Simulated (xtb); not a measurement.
# C2H2FS− (SMILES F/C=C/[S-]): GFN2-xTB, part 2 of 2

xtb 6.7.1. The steps go on from the part before.

## Step 3: A single-point energy at GFN2-xTB (ALPB methanol)

File detailed.inp:

```
$chrg -1
$spin 0
$end
```

File geo.gen:

```
6 C
 F C S H
   1  1      1.22961000      0.88410200     -0.79971000
   2  2      0.40843000     -0.09471800     -0.24473000
   3  2     -0.53752000      0.17387000      0.31866000
   4  3     -1.59151000     -0.96110000      1.02391000
   5  4      0.79314000     -1.08445800     -0.42396000
   6  4     -0.80309000      1.22454000      0.42418000
```

Started as:

```sh
$ xtb geo.gen --alpb methanol -v --gfn 2 --input detailed.inp --parallel 1 > out.txt
```

The log of the run:

```text
* xtb version 6.7.1
$$$$$$$$$$$$$$$$$$$$$$$$$$$$$$$$$$$$$$$$$$$$$$$$$$$$$$$$$$$$$$$$$$$$$$$$
 CONSTRAINTS & SCANS: DEBUG SECTION
$$$$$$$$$$$$$$$$$$$$$$$$$$$$$$$$$$$$$$$$$$$$$$$$$$$$$$$$$$$$$$$$$$$$$$$$
   ID    Z sym.   atoms
    1    9 F      1
    2    6 C      2, 3
    3   16 S      4
    4    1 H      5, 6
$$$$$$$$$$$$$$$$$$$$$$$$$$$$$$$$$$$$$$$$$$$$$$$$$$$$$$$$$$$$$$$$$$$$$$$$

           -------------------------------------------------
          |                Calculation Setup                |
           -------------------------------------------------

          program call               : xtb geo.gen --alpb methanol -v --gfn 2 --input detailed.inp --parallel 1
          coordinate file            : geo.gen
          xtbhome directory          : .
          path for xtb               : <dir>
          xcontrol input file        : detailed.inp
          omp threads                :                     1

           -------------------------------------------------
          |                 G F N 2 - x T B                 |
           -------------------------------------------------

      * Hamiltonian:
        H0-scaling (s, p, d)           1.850000    2.230000    2.230000
        zeta-weighting                 0.500000
      * Dispersion:
        s8                             2.700000
        a1                             0.520000
        a2                             5.000000
        s9                             5.000000
      * Repulsion:
        kExp                           1.500000    1.000000
        rExp                           1.000000
      * Coulomb:
        alpha                          2.000000
        third order                    shell-resolved
        anisotropic                    true
        a3                             3.000000
        a5                             4.000000
        cn-shift                       1.200000
        cn-exp                         4.000000
        max-rad                        5.000000

      * Solvation model:               ALPB
        Solvent                        methanol
        Parameter file                 internal GFN2-xTB/ALPB
        Dielectric constant                3.2700E+01
        Reference state                gsolv [1 M gas/solution]
        Free energy shift                  3.9449E-03 Eh       2.4755E+00 kcal/mol
        Temperature                        2.9815E+02 K
        Density                            7.9200E-01 kg/L
        Solvent mass                       3.2040E+01 g/mol
        Interaction kernel             P16
        Born radius scaling (c1)           1.6600E+00
        Born radii integrator          GBOBC
        Born offset                        0.0000E+00 a0       0.0000E+00 AA
        H-bond correction              true
        Ion screening                  false
        Surface tension                    1.0000E-05 Eh       1.5569E+01 dyn/cm
        Grid points                               230 per atom

          ...................................................
          :                      SETUP                      :
          :.................................................:
          :  # basis functions                  24          :
          :  # atomic orbitals                  23          :
          :  # shells                           11          :
          :  # electrons                        24          :
          :  max. iterations                   250          :
          :  Hamiltonian                  GFN2-xTB          :
          :  restarted?                      false          :
          :  GBSA solvation                   true          :
          :  PC potential                    false          :
          :  electronic temp.          300.0000000     K    :
          :  accuracy                    1.0000000          :
          :  -> integral cutoff          0.2500000E+02      :
          :  -> integral neglect         0.1000000E-07      :
          :  -> SCF convergence          0.1000000E-05 Eh   :
          :  -> wf. convergence          0.1000000E-03 e    :
          :  Broyden damping             0.4000000          :
          :  net charge                         -1          :
          :  unpaired electrons                  0          :
          ...................................................

 iter      E             dE          RMSdq      gap      omega  full diag
   1    -13.6449953 -0.136450E+02  0.701E+00    5.74       0.0  T
   2    -13.7177102 -0.727148E-01  0.367E+00    4.98       1.0  T
   3    -13.7200629 -0.235276E-02  0.147E+00    4.55       1.0  T
   4    -13.7203343 -0.271362E-03  0.508E-01    4.35       1.0  T
   5    -13.7204556 -0.121320E-03  0.260E-01    4.37       1.0  T
   6    -13.7204856 -0.299512E-04  0.758E-02    4.38       1.0  T
   7    -13.7204863 -0.720867E-06  0.136E-02    4.38       3.0  T
   8    -13.7204864 -0.138657E-06  0.550E-03    4.38       7.4  T
   9    -13.7204864 -0.153281E-07  0.241E-03    4.38      16.9  T
  10    -13.7204865 -0.668865E-08  0.948E-04    4.38      43.0  T
  11    -13.7204865 -0.127157E-08  0.123E-04    4.38     332.6  T

   *** convergence criteria satisfied after 11 iterations ***

         #    Occupation            Energy/Eh            Energy/eV
      -------------------------------------------------------------
         1        2.0000           -0.7966875             -21.6790
       ...           ...                  ...                  ...
         6        2.0000           -0.5083354             -13.8325
         7        2.0000           -0.4916233             -13.3778
         8        2.0000           -0.4448861             -12.1060
         9        2.0000           -0.4318675             -11.7517
        10        2.0000           -0.4199289             -11.4268
        11        2.0000           -0.2962209              -8.0606
        12        2.0000           -0.2904977              -7.9048 (HOMO)
        13                         -0.1295595              -3.5255 (LUMO)
        14                         -0.1097182              -2.9856
        15                          0.0200432               0.5454
        16                          0.0628534               1.7103
        17                          0.0639101               1.7391
       ...                                ...                  ...
        23                          1.5098389              41.0848
      -------------------------------------------------------------
                  HL-Gap            0.1609382 Eh            4.3794 eV
             Fermi-level           -0.2100286 Eh           -5.7152 eV

 SCC (total)                   0 d,  0 h,  0 min,  0.002 sec
 SCC setup                      ...        0 min,  0.000 sec (  5.341%)
 Dispersion                     ...        0 min,  0.000 sec (  0.862%)
 classical contributions        ...        0 min,  0.000 sec (  0.181%)
 integral evaluation            ...        0 min,  0.000 sec ( 13.876%)
 iterations                     ...        0 min,  0.001 sec ( 54.833%)
 molecular gradient             ...        0 min,  0.001 sec ( 22.913%)
 printout                       ...        0 min,  0.000 sec (  1.617%)

         :::::::::::::::::::::::::::::::::::::::::::::::::::::
         ::                     SUMMARY                     ::
         :::::::::::::::::::::::::::::::::::::::::::::::::::::
         :: total energy             -13.494643809160 Eh    ::
         :: w/o Gsasa/hb/shift       -13.491734977154 Eh    ::
         :: gradient norm              0.550658124445 Eh/a0 ::
         :: HOMO-LUMO gap              4.379350089617 eV    ::
         ::.................................................::
         :: HOMO orbital eigv.        -7.904844193676 eV    ::
         :: LUMO orbital eigv.        -3.525494104059 eV    ::
         ::.................................................::
         :: SCC energy               -13.720486381315 Eh    ::
         :: -> isotropic ES            0.140282546172 Eh    ::
         :: -> anisotropic ES         -0.001509276204 Eh    ::
         :: -> anisotropic XC          0.002704436408 Eh    ::
         :: -> dispersion             -0.003324274425 Eh    ::
         :: -> Gsolv                  -0.084999269401 Eh    ::
         ::    -> Gelec               -0.082090437395 Eh    ::
         ::    -> Gsasa               -0.006815695488 Eh    ::
         ::    -> Ghb                 -0.000038056335 Eh    ::
         ::    -> Gshift               0.003944919816 Eh    ::
         :: repulsion energy           0.225842572155 Eh    ::
         :: add. restraining           0.000000000000 Eh    ::
         :: total charge              -1.000000000000 e     ::
         ::.................................................::
         :: atomisation energy         1.699750810870 Eh    ::
         :::::::::::::::::::::::::::::::::::::::::::::::::::::

           -------------------------------------------------
          |                Property Printout                |
           -------------------------------------------------

    * Orbital Energies and Occupations

         #    Occupation            Energy/Eh            Energy/eV
      -------------------------------------------------------------
         1        2.0000           -0.7966875             -21.6790
         2        2.0000           -0.6448562             -17.5474
         3        2.0000           -0.6216500             -16.9160
         4        2.0000           -0.5610368             -15.2666
         5        2.0000           -0.5349925             -14.5579
         6        2.0000           -0.5083354             -13.8325
         7        2.0000           -0.4916233             -13.3778
         8        2.0000           -0.4448861             -12.1060
         9        2.0000           -0.4318675             -11.7517
        10        2.0000           -0.4199289             -11.4268
        11        2.0000           -0.2962209              -8.0606
        12        2.0000           -0.2904977              -7.9048 (HOMO)
        13                         -0.1295595              -3.5255 (LUMO)
        14                         -0.1097182              -2.9856
        15                          0.0200432               0.5454
        16                          0.0628534               1.7103
        17                          0.0639101               1.7391
        18                          0.0928211               2.5258
        19                          0.1091821               2.9710
        20                          0.1364319               3.7125
        21                          0.3982828              10.8378
        22                          0.6067890              16.5116
        23                          1.5098389              41.0848
      -------------------------------------------------------------
                  HL-Gap            0.1609382 Eh            4.3794 eV
             Fermi-level           -0.2100286 Eh           -5.7152 eV

     #   Z          covCN         q      C6AA      α(0)
     1   9          0.798    -0.325    12.605     4.194
     2   6          2.917     0.097    25.854     8.338
     3   6          2.897     0.054    26.787     8.486
     4  16          1.203    -0.817   178.204    22.566
     5   1          0.926     0.010     2.892     2.659
     6   1          0.925    -0.019     3.401     2.884

 Mol. C6AA /au·bohr⁶  :        932.363859
 Mol. C8AA /au·bohr⁸  :      30573.217938
 Mol. α(0) /au        :         49.127471

Wiberg/Mayer (AO) data.
largest (>0.10) Wiberg bond orders for each atom

 ---------------------------------------------------------------------------
     #   Z sym  total        # sym  WBO       # sym  WBO       # sym  WBO
 ---------------------------------------------------------------------------
     1   9      0.962 --     2      0.853
     2   6      3.848 --     3      1.901     5      0.950     1      0.853
                             4      0.140
     3   6      3.991 --     2      1.901     4      1.107     6      0.940
     4  16      1.312 --     3      1.107     2      0.140
     5   1      1.000 --     2      0.950
     6   1      1.000 --     3      0.940
 ---------------------------------------------------------------------------

Topologies differ in total number of bonds
Writing topology from bond orders to xtbtopo.mol

molecular dipole:
                 x           y           z       tot (Debye)
 q only:        1.767       0.879      -1.126
   full:        2.119       1.192      -1.358       7.077
molecular quadrupole (traceless):
                xx          xy          yy          xz          yz          zz
 q only:       -5.345      -8.583       2.759       8.760       5.539       2.586
  q+dip:       -6.742     -12.574       3.666      11.078       8.037       3.076
   full:       -6.643     -11.490       3.504      10.915       7.380       3.140

           -------------------------------------------------
          | TOTAL ENERGY              -13.494643809160 Eh   |
          | GRADIENT NORM               0.550658124445 Eh/α |
          | HOMO-LUMO GAP               4.379350089617 eV   |
           -------------------------------------------------

------------------------------------------------------------------------
 unit  open   action     filename
   10 false : read       detailed.inp
   10 false : read       geo.gen
   10 false : read       detailed.inp
   10 false : read       <dir>
   10 false : written    charges
   10 false : written    wbo
   10 false : written    xtbtopo.mol
   10 false : written    xtbrestart

------------------------------------------------------------------------
------------------------------------------------------------------------
 total:
 * wall-time:     0 d,  0 h,  0 min,  0.008 sec
 *  cpu-time:     0 d,  0 h,  0 min,  0.008 sec
 * ratio c/w:     1.000 speedup
 SCF:
 * wall-time:     0 d,  0 h,  0 min,  0.003 sec
 *  cpu-time:     0 d,  0 h,  0 min,  0.003 sec
 * ratio c/w:     1.000 speedup
```

Standard error:

```text
normal termination of xtb
```

It took 0.017 s on 1 thread of Arm Neoverse V2, shared host.

## Step 4: Summary of results

The summary covers parts 1 to 2.

Level: GFN2-xTB.

| quantity | value |
| --- | --- |
| gas phase: total energy | -13.40980 Eh |
| gas phase: HOMO energy | -3.45 eV |
| gas phase: LUMO energy | 0.85 eV |
| gas phase: HOMO–LUMO gap | 4.30 eV |
| gas phase: dispersion energy | -8.78 kJ/mol |
| gas phase: mean polarisability (D4 model) | 49.2 bohr³ |
| ALPB, methanol: total energy | -13.49464 Eh |
| ALPB, methanol: HOMO energy | -7.90 eV |
| ALPB, methanol: LUMO energy | -3.53 eV |
| ALPB, methanol: HOMO–LUMO gap | 4.38 eV |
| ALPB, methanol: dispersion energy | -8.73 kJ/mol |
| ALPB, methanol: solvent term in the energy | -223.2 kJ/mol |
| ALPB, methanol: mean polarisability (D4 model) | 49.1 bohr³ |
| energy change from gas to solvent at fixed shape | -2.309 eV |

**Reading.** The solvent model (ALPB, methanol) lowers the energy by 2.31 eV (−223 kJ/mol) at the same shape.
